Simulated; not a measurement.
A run for the program: R-wB97M-V/def2-TZVPPD on H2O (SMILES O) with ghost functions, monomers drawn apart or pushed together. Files ending in .json are basis or fitting sets from the Basis Set Exchange.

Input:
```yaml
crystal:
  periodic: [false, false, false]
  atoms:
    - {symbol: O, position_ang: [0.00035071, 0.48345160, -0.13920918]}
    - {symbol: H, position_ang: [0.20934145, -0.13535940, 0.57280373]}
    - {symbol: H, position_ang: [-0.43860270, -0.04081437, -0.81579487]}
basis:
  gaussian:
    orbitals: def2-TZVPPD.json
    ghost_atoms:
      - {symbol: C, position_ang: [-0.21824375, 0.54627925, 3.43371933]}
      - {symbol: F, position_ang: [0.23998764, -0.62827803, 2.81874524]}
      - {symbol: H, position_ang: [-0.52399768, 1.24061333, 2.65282663]}
      - {symbol: H, position_ang: [-1.06010654, 0.28654757, 4.07453896]}
      - {symbol: H, position_ang: [0.59835261, 0.96124243, 4.02325000]}
hamiltonian:
  xc: {name: wB97M-V}
scf: {lower_state_search: off}
```

The head of its log:

```
WARN dft: RAYON_NUM_THREADS=1 ignored (pool sized by the plan → 1); use --threads N
Functional definition: wB97M-V
these checks for a lower state are left out or cut short: stability, starts, cluster_reference, orbital_swaps, neighbouring_geometries, increment
integrals: 0.10 GiB planned
806 factors; their error is unknown
integrals: 0.13 GiB planned
279 factors; integrals over basis functions are off by at most 3.7e-5 eV
mean field: 0.93 GiB planned
mean field evaluation 1: about -2076.7736 eV, gradient 4.4e1 eV
mean field evaluation 2: about -2076.0132 eV, gradient 5.1e1 eV
```

### Question
Give the final energy of this run.

### Answer
-76.4363 hartree.
